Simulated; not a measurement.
Stretching the Be1–H2 bond in BeH (multiplicity 2 held). Energies count from the point at 1.347 Å.


Unrestricted levels (U-) break spin symmetry where that is lower. Full CI gives the lowest state of the spin. Levels need not reach the same state.

Cores are frozen in the correlated methods.

Run with Gaussian orbitals. Values without a source in brackets are computed.

Task: Estimate the energy at R = 5.390 Å that FCI/cc-pVTZ returns for this input.

Result: 204 kJ/mol

Task: Predict the energy at R = 5.390 Å from U-MP2/cc-pVTZ.

Result: 231 kJ/mol

Task: What is the computed energy at R = 5.390 Å (U-B3LYP/cc-pVTZ)?

Result: 241 kJ/mol
